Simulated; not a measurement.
**Work function of the (100) face of diamond-structure Ge at several levels of theory**

No measured value is used here.

| level (code) | value (eV) |
|---|---|
| LDA | 5.35 |
| PBE | 5.05 |
| PBEsol | [?] |
| r²SCAN | 5.36 |

Problem. Complete the blanks.

Solution. 
- PBEsol, value (eV): 5.15

Computed faces are unreconstructed. Each level is taken at its own relaxed cell. The program's density-functional and Hartree–Fock values are scalar-relativistic unless marked +SOC, with PAW data made under PBE.
